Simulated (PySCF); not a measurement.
**C5H5F: core binding energies at several levels of theory**

Aim: compute the core binding energies of C5H5F (`C#C/C(F)=C/C`) at several levels, and see how far they spread and what each costs.

Programs: PySCF 2.14.0, with density-fitted response routines of our own. Each step states its level of theory. These are calculated values for one molecule in the gas phase, unless marked as measured. Atoms are numbered from 0 throughout.

## (1) Starting geometry

11 atoms, charge 0, multiplicity 1; geometry from: GFN2-xTB. The atoms were then displaced at random by about 0.01 Å, so the start is not that level's minimum.

Bonds of the start (Å): C0–C1 1.22, C1–C2 1.43, C2–F3 1.35, C2–C4 1.32, C4–C5 1.49, C0–H6 1.04, C4–H7 1.08, C5–H8 1.08, C5–H9 1.10, C5–H10 1.08.

## (2) Relaxing the molecule at PBE0-D3(BJ)/def2-SVP

Job settings and geometry (Å):

```
{"job": {"xc": "PBE0", "basis": "def2-SVP", "d3": "d3bj", "grid": 1, "shake": 0.01, "kind": "geom"}, "charge": 0, "multiplicity": 1}
C      3.035240     0.373170     0.296280
C      1.823190     0.262960     0.423360
C      0.420460     0.121340     0.638350
F      0.098520     0.259690     1.942280
C     -0.465990    -0.128690    -0.309760
C     -1.927820    -0.268210    -0.059820
H      4.056920     0.507200     0.144130
H     -0.095970    -0.213410    -1.320480
H     -2.258890    -1.250770    -0.370650
H     -2.162900    -0.158340     1.007070
H     -2.484650     0.469240    -0.621490
```

Run with:

```console
$ OMP_NUM_THREADS=1 python probes_run.py task.json out
```

The driver reads the jobs from task.json and runs them one after another.

What it wrote:

```text
step   0  E = -292.74054823  max force = 0.051054
step   1  E = -292.74193738  max force = 0.017814
step   2  E = -292.74255762  max force = 0.011163
step   3  E = -292.74317307  max force = 0.013276
step   4  E = -292.74340133  max force = 0.002350
step   5  E = -292.74340365  max force = 0.007474
step   6  E = -292.74348873  max force = 0.000538
step   7  E = -292.74349161  max force = 0.000536
step   8  E = -292.74349409  max force = 0.000085
optimisation converged
```

Run time: 61 s. Hardware: 1 thread of Arm Neoverse N1, shared host; peak memory 0.44 GiB.

Step by step:

| step | energy from step 0 (eV) | largest force component (eV/Å) |
| --- | --- | --- |
| 0 | 0.0000 | 2.6253 |
| 1 | -0.0378 | 0.9160 |
| 2 | -0.0547 | 0.5740 |
| 3 | -0.0714 | 0.6827 |
| 4 | -0.0776 | 0.1208 |
| 5 | -0.0777 | 0.3843 |
| 6 | -0.0800 | 0.0277 |
| 7 | -0.0801 | 0.0276 |
| 8 | -0.0802 | 0.0044 |

Close pairs (by a distance rule), those that changed most:

| bond | before (Å) | after (Å) | change (Å) |
| --- | --- | --- | --- |
| C0–H6 | 1.042 | 1.075 | +0.033 |
| C5–H10 | 1.081 | 1.103 | +0.021 |
| C5–H8 | 1.082 | 1.103 | +0.020 |
| C2–C4 | 1.322 | 1.340 | +0.018 |
| C4–H7 | 1.080 | 1.093 | +0.013 |
| C0–C1 | 1.224 | 1.213 | -0.011 |
| C2–F3 | 1.350 | 1.341 | -0.009 |
| C4–C5 | 1.490 | 1.487 | -0.002 |

The final coordinates are the input of the step that follows.

| at the end point | value |
| --- | --- |
| point group (found at 0.08 Å tolerance) | Cs |
| rotational constants (GHz, main isotopes) | 8.570, 2.228, 1.788 |
| dipole moment (D) | 1.51 |

## (3) X-ray photoelectron lines: SCAN, X2C

Job settings and geometry (Å):

```
{"job": {"kind": "xps"}, "charge": 0, "multiplicity": 1}
C      3.023628     0.474566     0.205852
C      1.838445     0.317057     0.409383
C      0.446936     0.131880     0.653477
F      0.093785     0.247001     1.942083
C     -0.473330    -0.135407    -0.283361
C     -1.923388    -0.325557    -0.012727
H      4.073387     0.612923     0.022634
H     -0.107943    -0.214219    -1.310426
H     -2.255212    -1.326454    -0.335408
H     -2.150893    -0.212029     1.055026
H     -2.527116     0.403814    -0.577848
```

Method: delta-SCF UKS SCAN, pcX-2 on the ionised atom, pcseg-1 elsewhere, spin-free X2C.

What it wrote:

```text
ground state, core basis on atom 0 (C), 140 functions
  cycle   1  E = -293.21178362  |g| = 5.63e-01
  cycle   2  E = -293.15922585  |g| = 7.50e-01
  cycle   3  E = -293.27586265  |g| = 1.63e-01
  cycle   4  E = -293.28196363  |g| = 6.37e-02
  cycle   5  E = -293.28279404  |g| = 3.22e-02
  cycle   6  E = -293.28301360  |g| = 1.03e-02
  cycle   7  E = -293.28303930  |g| = 4.78e-03
  cycle   8  E = -293.28304570  |g| = 1.08e-03
  cycle   9  E = -293.28304495  |g| = 2.94e-04
  E(ground) = -293.28872806 Eh
hole in C 1s of atom 0
  cycle   1  E = -282.02152032  |g| = 1.50e+00
  cycle   2  E = -279.75354548  |g| = 2.34e+00
  cycle   3  E = -282.32443718  |g| = 6.58e-01
  cycle   4  E = -282.45706625  |g| = 5.02e-01
  cycle   5  E = -282.57976850  |g| = 2.34e-01
  cycle   6  E = -282.60534819  |g| = 5.62e-02
  cycle   7  E = -282.60712906  |g| = 2.08e-02
  cycle   8  E = -282.60748382  |g| = 1.35e-02
  cycle   9  E = -282.60771992  |g| = 8.66e-03
  cycle  10  E = -282.60788225  |g| = 7.52e-03
  cycle  11  E = -282.60796544  |g| = 3.82e-03
  cycle  12  E = -282.60798052  |g| = 1.46e-03
  cycle  13  E = -282.60798311  |g| = 9.40e-04
  cycle  14  E = -282.60798362  |g| = 3.44e-04
  E(ion) = -282.61321409 Eh   <S^2> = 0.8528   hole on atom = 1.000   binding energy = 290.496 eV
ground state, core basis on atom 1 (C), 140 functions
  cycle   1  E = -293.28415074  |g| = 6.40e-02
  cycle   2  E = -293.28244380  |g| = 8.49e-02
  cycle   3  E = -293.28366187  |g| = 5.22e-02
  cycle   4  E = -293.28439009  |g| = 1.02e-02
  cycle   5  E = -293.28441354  |g| = 2.09e-03
  cycle   6  E = -293.28441447  |g| = 6.28e-04
  cycle   7  E = -293.28441462  |g| = 2.07e-04
  E(ground) = -293.29038407 Eh
hole in C 1s of atom 1
  cycle   1  E = -282.01842893  |g| = 1.51e+00
  cycle   2  E = -280.87330457  |g| = 2.05e+00
  cycle   3  E = -282.41694670  |g| = 6.03e-01
  cycle   4  E = -282.53115785  |g| = 3.40e-01
  cycle   5  E = -282.58273662  |g| = 1.09e-01
  cycle   6  E = -282.58796052  |g| = 4.36e-02
  cycle   7  E = -282.58887330  |g| = 1.94e-02
  cycle   8  E = -282.58920360  |g| = 1.20e-02
  cycle   9  E = -282.58942259  |g| = 1.10e-02
  cycle  10  E = -282.58963157  |g| = 7.74e-03
  cycle  11  E = -282.58992915  |g| = 5.19e-03
  cycle  12  E = -282.59006628  |g| = 3.88e-03
  cycle  13  E = -282.59014489  |g| = 2.47e-03
  cycle  14  E = -282.59016318  |g| = 1.47e-03
  cycle  15  E = -282.59017203  |g| = 8.30e-04
  cycle  16  E = -282.59017226  |g| = 4.69e-04
  E(ion) = -282.59504792 Eh   <S^2> = 0.9218   hole on atom = 1.000   binding energy = 291.035 eV
ground state, core basis on atom 2 (C), 140 functions
  cycle   1  E = -293.28544929  |g| = 6.06e-02
  cycle   2  E = -293.28459108  |g| = 6.20e-02
  cycle   3  E = -293.28465987  |g| = 5.85e-02
  cycle   4  E = -293.28558350  |g| = 8.30e-03
  cycle   5  E = -293.28559839  |g| = 1.37e-03
  cycle   6  E = -293.28559957  |g| = 4.56e-04
  E(ground) = -293.29134166 Eh
hole in C 1s of atom 2
  cycle   1  E = -281.93417508  |g| = 1.51e+00
  cycle   2  E = -280.15326904  |g| = 2.40e+00
  cycle   3  E = -282.25103930  |g| = 6.97e-01
  cycle   4  E = -282.30651633  |g| = 5.85e-01
  cycle   5  E = -282.48975861  |g| = 1.75e-01
  cycle   6  E = -282.50295767  |g| = 9.24e-02
  cycle   7  E = -282.50637746  |g| = 2.30e-02
  cycle   8  E = -282.50670540  |g| = 1.05e-02
  cycle   9  E = -282.50683408  |g| = 6.95e-03
  cycle  10  E = -282.50692669  |g| = 5.71e-03
  cycle  11  E = -282.50702520  |g| = 3.78e-03
  cycle  12  E = -282.50709106  |g| = 2.74e-03
  cycle  13  E = -282.50712394  |g| = 1.38e-03
  cycle  14  E = -282.50713410  |g| = 7.64e-04
  cycle  15  E = -282.50713741  |g| = 3.98e-04
  E(ion) = -282.51283408 Eh   <S^2> = 0.8479   hole on atom = 1.000   binding energy = 293.298 eV
ground state, core basis on atom 3 (F), 140 functions
  cycle   1  E = -293.32357898  |g| = 1.19e-01
  cycle   2  E = -293.32254174  |g| = 8.64e-02
  cycle   3  E = -293.32248573  |g| = 8.37e-02
  cycle   4  E = -293.32381738  |g| = 1.54e-02
  cycle   5  E = -293.32387618  |g| = 1.73e-03
  cycle   6  E = -293.32387664  |g| = 1.19e-03
  cycle   7  E = -293.32387824  |g| = 2.73e-04
  E(ground) = -293.33122180 Eh
hole in F 1s of atom 3
  cycle   1  E = -266.95160571  |g| = 2.58e+00
  cycle   2  E = -266.24423364  |g| = 2.42e+00
  cycle   3  E = -267.34926091  |g| = 9.58e-01
  cycle   4  E = -267.56338174  |g| = 7.23e-01
  cycle   5  E = -267.82453536  |g| = 2.28e-01
  cycle   6  E = -267.84828912  |g| = 9.35e-02
  cycle   7  E = -267.85183260  |g| = 4.77e-02
  cycle   8  E = -267.85332017  |g| = 5.21e-03
  cycle   9  E = -267.85333620  |g| = 2.50e-03
  cycle  10  E = -267.85334219  |g| = 1.14e-03
  cycle  11  E = -267.85334476  |g| = 8.63e-04
  cycle  12  E = -267.85334803  |g| = 7.12e-04
  cycle  13  E = -267.85335252  |g| = 4.01e-04
  E(ion) = -267.86726196 Eh   <S^2> = 0.7591   hole on atom = 1.000   binding energy = 692.910 eV
ground state, core basis on atom 4 (C), 140 functions
  cycle   1  E = -293.27951971  |g| = 9.16e-02
  cycle   2  E = -293.27780976  |g| = 1.26e-01
  cycle   3  E = -293.28022329  |g| = 2.34e-02
  cycle   4  E = -293.28022776  |g| = 1.87e-02
  cycle   5  E = -293.28032620  |g| = 3.25e-03
  cycle   6  E = -293.28032691  |g| = 1.18e-03
  cycle   7  E = -293.28032789  |g| = 2.51e-04
  E(ground) = -293.28611109 Eh
hole in C 1s of atom 4
  cycle   1  E = -282.01442707  |g| = 1.52e+00
  cycle   2  E = -280.78822867  |g| = 2.08e+00
  cycle   3  E = -282.36917960  |g| = 6.51e-01
  cycle   4  E = -282.40075257  |g| = 5.80e-01
  cycle   5  E = -282.58274393  |g| = 1.94e-01
  cycle   6  E = -282.60119809  |g| = 5.90e-02
  cycle   7  E = -282.60232594  |g| = 2.47e-02
  cycle   8  E = -282.60262159  |g| = 8.79e-03
  cycle   9  E = -282.60271873  |g| = 4.77e-03
  cycle  10  E = -282.60277037  |g| = 3.49e-03
  cycle  11  E = -282.60281614  |g| = 2.62e-03
  cycle  12  E = -282.60283878  |g| = 1.54e-03
  cycle  13  E = -282.60284468  |g| = 8.31e-04
  cycle  14  E = -282.60284721  |g| = 4.64e-04
  E(ion) = -282.60845829 Eh   <S^2> = 0.8136   hole on atom = 1.000   binding energy = 290.554 eV
ground state, core basis on atom 5 (C), 140 functions
  cycle   1  E = -293.27800689  |g| = 5.84e-02
  cycle   2  E = -293.27773877  |g| = 3.70e-02
  cycle   3  E = -293.27757293  |g| = 4.38e-02
  cycle   4  E = -293.27807958  |g| = 9.68e-03
  cycle   5  E = -293.27810371  |g| = 2.60e-03
  cycle   6  E = -293.27810645  |g| = 1.22e-04
  E(ground) = -293.28334030 Eh
hole in C 1s of atom 5
  cycle   1  E = -282.02321318  |g| = 1.50e+00
  cycle   2  E = -281.25273840  |g| = 1.83e+00
  cycle   3  E = -282.43332226  |g| = 5.05e-01
  cycle   4  E = -282.42930296  |g| = 4.99e-01
  cycle   5  E = -282.57237636  |g| = 1.38e-01
  cycle   6  E = -282.57809574  |g| = 9.12e-02
  cycle   7  E = -282.58234016  |g| = 1.70e-02
  cycle   8  E = -282.58244781  |g| = 1.04e-02
  cycle   9  E = -282.58249237  |g| = 2.92e-03
  cycle  10  E = -282.58250143  |g| = 1.44e-03
  cycle  11  E = -282.58250724  |g| = 9.57e-04
  cycle  12  E = -282.58251046  |g| = 7.67e-04
  cycle  13  E = -282.58251306  |g| = 5.81e-04
  cycle  14  E = -282.58251621  |g| = 4.04e-04
  E(ion) = -282.58701937 Eh   <S^2> = 0.7697   hole on atom = 1.000   binding energy = 291.062 eV
```

It took 66 s on 1 thread of Arm Neoverse N1, shared host; peak memory 0.47 GiB.

The holes in one table. −ε is the ground-state orbital energy:

| hole | stands for | environment | ΔSCF (eV) | −ε (eV) | ⟨S²⟩ |
| --- | --- | --- | --- | --- | --- |
| C1s on C0 | C0 | terminal alkyne carbon | 290.50 (doubtful) | 274.1 | 0.853 |
| C1s on C1 | C1 | alkyne carbon | 291.03 (doubtful) | 274.2 | 0.922 |
| C1s on C2 | C2 | fully substituted alkene carbon | 293.30 | 276.5 | 0.848 |
| F1s on F3 | F3 | vinylic fluorine | 692.91 | 667.2 | 0.759 |
| C1s on C4 | C4 | alkene CH | 290.55 | 274.2 | 0.814 |
| C1s on C5 | C5 | allylic methyl carbon | 291.06 | 273.9 | 0.770 |

Doubtful: the ion did not converge, its hole moved, or its ⟨S²⟩ is well above 0.75.

## (4) Core holes by ΔSCF: B3LYP, X2C

Same as in step 3 but for these lines:

```diff
@@ -1,2 +1,2 @@
-{"job": {"kind": "xps"}, "charge": 0, "multiplicity": 1}
+{"job": {"kind": "xps", "xc": "B3LYP"}, "charge": 0, "multiplicity": 1}
 C      3.023628     0.474566     0.205852
```

Method: delta-SCF UKS B3LYP, pcX-2 on the ionised atom, pcseg-1 elsewhere, spin-free X2C.

What it wrote:

```text
ground state, core basis on atom 0 (C), 140 functions
  cycle   1  E = -293.35893890  |g| = 5.29e-01
  cycle   2  E = -293.31529936  |g| = 7.16e-01
  cycle   3  E = -293.41236653  |g| = 1.46e-01
  cycle   4  E = -293.41684790  |g| = 6.73e-02
  cycle   5  E = -293.41786371  |g| = 1.96e-02
  cycle   6  E = -293.41795346  |g| = 5.20e-03
  cycle   7  E = -293.41795938  |g| = 2.48e-03
  cycle   8  E = -293.41796083  |g| = 4.12e-04
  E(ground) = -293.41835886 Eh
hole in C 1s of atom 0
  cycle   1  E = -282.15933139  |g| = 1.51e+00
  cycle   2  E = -280.95093218  |g| = 2.03e+00
  cycle   3  E = -282.56828284  |g| = 5.52e-01
  cycle   4  E = -282.68383304  |g| = 2.98e-01
  cycle   5  E = -282.73061354  |g| = 9.56e-02
  cycle   6  E = -282.73422770  |g| = 3.39e-02
  cycle   7  E = -282.73475663  |g| = 1.00e-02
  cycle   8  E = -282.73482387  |g| = 6.84e-03
  cycle   9  E = -282.73486487  |g| = 2.61e-03
  cycle  10  E = -282.73488639  |g| = 2.16e-03
  cycle  11  E = -282.73489384  |g| = 5.45e-04
  cycle  12  E = -282.73489449  |g| = 2.15e-04
  E(ion) = -282.73532083 Eh   <S^2> = 0.7860   hole on atom = 1.000   binding energy = 290.700 eV
ground state, core basis on atom 1 (C), 140 functions
  cycle   1  E = -293.41919191  |g| = 4.66e-02
  cycle   2  E = -293.41866266  |g| = 5.15e-02
  cycle   3  E = -293.41906217  |g| = 3.20e-02
  cycle   4  E = -293.41931472  |g| = 4.45e-03
  cycle   5  E = -293.41932077  |g| = 9.31e-04
  cycle   6  E = -293.41931962  |g| = 1.64e-04
  E(ground) = -293.41956501 Eh
hole in C 1s of atom 1
  cycle   1  E = -282.15787052  |g| = 1.52e+00
  cycle   2  E = -281.27494838  |g| = 1.96e+00
  cycle   3  E = -282.56116166  |g| = 6.02e-01
  cycle   4  E = -282.66630091  |g| = 3.11e-01
  cycle   5  E = -282.71022107  |g| = 1.06e-01
  cycle   6  E = -282.71674351  |g| = 3.10e-02
  cycle   7  E = -282.71723805  |g| = 1.16e-02
  cycle   8  E = -282.71735074  |g| = 4.35e-03
  cycle   9  E = -282.71740341  |g| = 3.31e-03
  cycle  10  E = -282.71743222  |g| = 1.87e-03
  cycle  11  E = -282.71744353  |g| = 5.03e-04
  cycle  12  E = -282.71744522  |g| = 2.85e-04
  E(ion) = -282.71771994 Eh   <S^2> = 0.7852   hole on atom = 1.000   binding energy = 291.212 eV
ground state, core basis on atom 2 (C), 140 functions
  cycle   1  E = -293.42020800  |g| = 4.85e-02
  cycle   2  E = -293.42004545  |g| = 3.96e-02
  cycle   3  E = -293.42028135  |g| = 1.96e-02
  cycle   4  E = -293.42034682  |g| = 7.97e-03
  cycle   5  E = -293.42036293  |g| = 1.43e-03
  cycle   6  E = -293.42036318  |g| = 2.96e-04
  E(ground) = -293.42073139 Eh
hole in C 1s of atom 2
  cycle   1  E = -282.07482621  |g| = 1.52e+00
  cycle   2  E = -280.87846938  |g| = 2.17e+00
  cycle   3  E = -282.49191799  |g| = 5.47e-01
  cycle   4  E = -282.52619288  |g| = 4.57e-01
  cycle   5  E = -282.63434901  |g| = 9.62e-02
  cycle   6  E = -282.63855086  |g| = 2.48e-02
  cycle   7  E = -282.63884473  |g| = 1.09e-02
  cycle   8  E = -282.63891104  |g| = 3.03e-03
  cycle   9  E = -282.63893114  |g| = 1.74e-03
  cycle  10  E = -282.63894174  |g| = 1.21e-03
  cycle  11  E = -282.63894564  |g| = 5.66e-04
  cycle  12  E = -282.63894636  |g| = 2.48e-04
  E(ion) = -282.63927861 Eh   <S^2> = 0.7750   hole on atom = 1.000   binding energy = 293.378 eV
ground state, core basis on atom 3 (F), 140 functions
  cycle   1  E = -293.46435011  |g| = 8.50e-02
  cycle   2  E = -293.46402562  |g| = 6.16e-02
  cycle   3  E = -293.46434355  |g| = 3.95e-02
  cycle   4  E = -293.46455786  |g| = 4.49e-03
  cycle   5  E = -293.46456389  |g| = 9.39e-04
  cycle   6  E = -293.46456351  |g| = 4.29e-04
  E(ground) = -293.46506061 Eh
hole in F 1s of atom 3
  cycle   1  E = -267.10393022  |g| = 2.60e+00
  cycle   2  E = -266.74650429  |g| = 2.30e+00
  cycle   3  E = -267.76502728  |g| = 7.07e-01
  cycle   4  E = -267.82472399  |g| = 6.01e-01
  cycle   5  E = -268.00271486  |g| = 1.35e-01
  cycle   6  E = -268.01079892  |g| = 4.98e-02
  cycle   7  E = -268.01183402  |g| = 1.99e-02
  cycle   8  E = -268.01207554  |g| = 2.05e-03
  cycle   9  E = -268.01207737  |g| = 6.67e-04
  cycle  10  E = -268.01207769  |g| = 1.50e-04
  E(ion) = -268.01249948 Eh   <S^2> = 0.7550   hole on atom = 1.000   binding energy = 692.599 eV
ground state, core basis on atom 4 (C), 140 functions
  cycle   1  E = -293.41500818  |g| = 6.48e-02
  cycle   2  E = -293.41411490  |g| = 8.55e-02
  cycle   3  E = -293.41538243  |g| = 1.66e-02
  cycle   4  E = -293.41541365  |g| = 1.12e-02
  cycle   5  E = -293.41544781  |g| = 1.61e-03
  cycle   6  E = -293.41544977  |g| = 3.87e-04
  E(ground) = -293.41599011 Eh
hole in C 1s of atom 4
  cycle   1  E = -282.15290129  |g| = 1.52e+00
  cycle   2  E = -281.18670681  |g| = 1.99e+00
  cycle   3  E = -282.59987191  |g| = 5.01e-01
  cycle   4  E = -282.61997858  |g| = 4.50e-01
  cycle   5  E = -282.72416769  |g| = 1.28e-01
  cycle   6  E = -282.73190113  |g| = 2.93e-02
  cycle   7  E = -282.73219285  |g| = 1.14e-02
  cycle   8  E = -282.73225701  |g| = 3.36e-03
  cycle   9  E = -282.73227132  |g| = 1.61e-03
  cycle  10  E = -282.73227829  |g| = 9.91e-04
  cycle  11  E = -282.73228069  |g| = 3.02e-04
  E(ion) = -282.73278964 Eh   <S^2> = 0.7732   hole on atom = 1.000   binding energy = 290.705 eV
ground state, core basis on atom 5 (C), 140 functions
  cycle   1  E = -293.41360647  |g| = 4.26e-02
  cycle   2  E = -293.41359113  |g| = 1.67e-02
  cycle   3  E = -293.41359993  |g| = 1.53e-02
  cycle   4  E = -293.41364836  |g| = 5.09e-03
  cycle   5  E = -293.41365287  |g| = 5.54e-04
  cycle   6  E = -293.41365406  |g| = 2.38e-04
  E(ground) = -293.41393123 Eh
hole in C 1s of atom 5
  cycle   1  E = -282.16217224  |g| = 1.51e+00
  cycle   2  E = -281.66265528  |g| = 1.70e+00
  cycle   3  E = -282.65624263  |g| = 3.37e-01
  cycle   4  E = -282.66886933  |g| = 2.84e-01
  cycle   5  E = -282.71168420  |g| = 5.96e-02
  cycle   6  E = -282.71285020  |g| = 3.60e-02
  cycle   7  E = -282.71349385  |g| = 5.65e-03
  cycle   8  E = -282.71350951  |g| = 2.56e-03
  cycle   9  E = -282.71351291  |g| = 1.09e-03
  cycle  10  E = -282.71351377  |g| = 3.43e-04
  E(ion) = -282.71377474 Eh   <S^2> = 0.7595   hole on atom = 1.000   binding energy = 291.166 eV
```

Run time: 73 s. Hardware: 1 thread of Arm Neoverse N1, shared host; peak memory 0.54 GiB.

The holes in one table. −ε is the ground-state orbital energy:

| hole | stands for | environment | ΔSCF (eV) | −ε (eV) | ⟨S²⟩ |
| --- | --- | --- | --- | --- | --- |
| C1s on C0 | C0 | terminal alkyne carbon | 290.70 | 277.4 | 0.786 |
| C1s on C1 | C1 | alkyne carbon | 291.21 | 277.5 | 0.785 |
| C1s on C2 | C2 | fully substituted alkene carbon | 293.38 | 279.8 | 0.775 |
| F1s on F3 | F3 | vinylic fluorine | 692.60 | 672.6 | 0.755 |
| C1s on C4 | C4 | alkene CH | 290.70 | 277.6 | 0.773 |
| C1s on C5 | C5 | allylic methyl carbon | 291.17 | 277.3 | 0.759 |

(Part 1 of 4 ends here.)
